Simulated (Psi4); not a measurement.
# PBE0/cc-pVDZ (sweep point 1) run of Si2H6 (disilane)

What is the vertical ionisation energy of Si2H6 (disilane) at PBE0/cc-pVDZ (sweep point 1)? 

The calculation is run with Psi4 1.11.

### Step 1. The structure to begin with

The species is Si2H6 (8 atoms), meant as a singlet with charge 0. As SMILES, `[SiH3][SiH3]`. Geometry: relaxed at PBE0-D4/def2-TZVP.

Bond lengths: Si1–Si2 2.338 Å, Si1–H3 1.488 Å, Si1–H4 1.488 Å, Si1–H5 1.488 Å, Si2–H6 1.488 Å, Si2–H7 1.488 Å, Si2–H8 1.488 Å. Some angles: Si1–Si2–H6 110.3°, Si1–Si2–H7 110.3°, Si1–Si2–H8 110.3°, Si2–Si1–H3 110.3°, Si2–Si1–H4 110.3°, Si2–Si1–H5 110.3°, H6–Si2–H7 108.7°, H6–Si2–H8 108.7°, H7–Si2–H8 108.7°, H3–Si1–H4 108.7°.

### Step 2. The energy at PBE0/cc-pVDZ (sweep point 1)

The input, calc.dat:

```
memory 1600 MB

molecule m {
  0 1
  Si    -0.340500     0.490200    -1.004900
  Si     0.363500    -0.504400     0.991000
  H      0.833900     0.948200    -1.794900
  H     -1.112900    -0.483900    -1.821900
  H     -1.208000     1.664100    -0.717900
  H      1.139000     0.468600     1.806300
  H      1.228100    -1.680500     0.704000
  H     -0.811000    -0.959200     1.782600
  symmetry c1
}

set {
  basis                cc-pVDZ
  puream               true
  scf_type             pk
  dft_radial_points    99
  dft_spherical_points 590
}

e_tot = energy('pbe0')
```

On the command line:

```
psi4 calc.dat calc.out -n 1
```

calc.out:

```text
[...]
  Running in c1 symmetry.
[...]
  Nuclear repulsion =   90.773081159957201
[...]
  Multiplicity = 1
[...]
  Nalpha       = 17
  Nbeta        = 17
[...]
    Number of basis functions: 66
[...]
   @RKS iter   1:  -582.27508980515347   -4.21748e-01   3.17812e-03 ADIIS/DIIS
[...]
   @RKS iter   6:  -582.31366600484046   -3.35222e-08   1.01200e-07 DIIS
[...]
    Orbital Energies [Eh]
    ---------------------
    Doubly Occupied:
       1A    -66.259701     2A    -66.259698     3A     -5.333905
       4A     -5.333879     5A     -3.667540     6A     -3.667247
       7A     -3.667247     8A     -3.667197     9A     -3.667197
      10A     -3.666961    11A     -0.586880    12A     -0.521808
      13A     -0.375475    14A     -0.375468    15A     -0.349428
      16A     -0.349421    17A     -0.307401
[...]
  @RKS Final Energy:  -582.31366600484046
   => Energetics <=
    Nuclear Repulsion Energy =             90.7730811599572007
    One-Electron Energy =                -986.6263142984479373
    Two-Electron Energy =                 346.6172027518883283
    DFT Exchange-Correlation Energy =     -33.0776356182380695
    Empirical Dispersion Energy =           0.0000000000000000
    VV10 Nonlocal Energy =                  0.0000000000000000
    Total Energy =                       -582.3136660048404565
[...]
 Multipole Moments:
 ------------------------------------------------------------------------------------
     Multipole            Electronic (a.u.)      Nuclear  (a.u.)        Total (a.u.)
 ------------------------------------------------------------------------------------
 L = 1.  Multiply by 2.5417464519 to convert [e a0] to [Debye]
 Dipole X            :         -0.0001233            0.0000845           -0.0000387
 Dipole Y            :          0.0001272           -0.0000845            0.0000427
 Dipole Z            :          0.0001310           -0.0000845            0.0000465
 Magnitude           :                                                    0.0000740
[...]
```

Run time: 11 s. Hardware: 1 thread of Intel Xeon Platinum 8488C (Sapphire Rapids), shared host; peak memory 1.1 GiB.

### Step 3. The doublet cation at the same level

The input, h6si2.dat:

```
memory 1.6 GB

molecule {
  1 2
  Si    -0.340500     0.490200    -1.004900
  Si     0.363500    -0.504400     0.991000
  H      0.833900     0.948200    -1.794900
  H     -1.112900    -0.483900    -1.821900
  H     -1.208000     1.664100    -0.717900
  H      1.139000     0.468600     1.806300
  H      1.228100    -1.680500     0.704000
  H     -0.811000    -0.959200     1.782600
  symmetry c1
}

set globals {
  basis                cc-pVDZ
  reference            uks
  puream               true
  scf_type             pk
  dft_radial_points    99
  dft_spherical_points 590
  maxiter              150
}

energy_value, wavefunction = energy("pbe0", return_wfn=True)
print_variables()
```

On the command line:

```
psi4 -i h6si2.dat -o h6si2.out -n 1
```

h6si2.out:

```text
[...]
  Running in c1 symmetry.
[...]
  Nuclear repulsion =   90.773081159957201
[...]
  Multiplicity = 2
[...]
  Nalpha       = 17
  Nbeta        = 16
[...]
    Number of basis functions: 66
[...]
   @UKS iter   1:  -581.91755154517818   -6.42097e-02   1.71482e-03 DIIS/ADIIS
[...]
   @UKS iter   7:  -581.92705852903111   -9.93816e-09   2.50910e-07 DIIS
[...]
   @S^2 Observed:                7.526546984E-01
[...]
    Orbital Energies [Eh]
    ---------------------
    Alpha Occupied:
       1A    -66.520717     2A    -66.520715     3A     -5.594940
       4A     -5.594910     5A     -3.935172     6A     -3.934539
       7A     -3.925321     8A     -3.925321     9A     -3.925268
      10A     -3.925268    11A     -0.849989    12A     -0.757724
      13A     -0.605336    14A     -0.605331    15A     -0.583527
      16A     -0.575307    17A     -0.575302
    Alpha Virtual:
      18A     -0.211427    19A     -0.211422    20A     -0.193647
      21A     -0.149588    22A     -0.131826    23A     -0.131818
      24A     -0.107946    25A      0.011208    26A      0.053419
[...]
  @UKS Final Energy:  -581.92705852903111
   => Energetics <=
    Nuclear Repulsion Energy =             90.7730811599572007
    One-Electron Energy =                -978.1138286910286297
    Two-Electron Energy =                 338.2646542645571799
    DFT Exchange-Correlation Energy =     -32.8509652625169082
    Empirical Dispersion Energy =           0.0000000000000000
    VV10 Nonlocal Energy =                  0.0000000000000000
    Total Energy =                       -581.9270585290311146
[...]
 Multipole Moments:
 ------------------------------------------------------------------------------------
     Multipole            Electronic (a.u.)      Nuclear  (a.u.)        Total (a.u.)
 ------------------------------------------------------------------------------------
 L = 1.  Multiply by 2.5417464519 to convert [e a0] to [Debye]
 Dipole X            :         -0.0001005            0.0000845           -0.0000160
 Dipole Y            :          0.0001115           -0.0000845            0.0000270
 Dipole Z            :          0.0000916           -0.0000845            0.0000071
 Magnitude           :                                                    0.0000322
[...]
```

Run time: 15 s. Hardware: 1 thread of Intel Xeon Platinum 8488C (Sapphire Rapids), shared host; peak memory 1.1 GiB.

### Step 4. Results

Level: PBE0/cc-pVDZ (sweep point 1).

| quantity | value |
| --- | --- |
| singlet Si2H6: total energy | -582.31367 Eh |
| singlet Si2H6: dipole moment | 0.00 D |
| singlet Si2H6: HOMO energy | -8.36 eV |
| singlet Si2H6: LUMO energy | 0.58 eV |
| singlet Si2H6: HOMO–LUMO gap | 8.95 eV |
| doublet cation: total energy | -581.92706 Eh |
| doublet cation: HOMO energy (highest over α and β) | -15.41 eV |
| doublet cation: LUMO energy (lowest over α and β) | -12.61 eV |
| doublet cation: ⟨S²⟩ | 0.753 |
| vertical ionisation energy (to the doublet cation) | 10.520 eV |

The vertical ionisation energy comes to 10.52 eV (1015 kJ/mol). −ε(HOMO) before ionisation, 8.36 eV, is 2.16 eV below this ionisation energy.
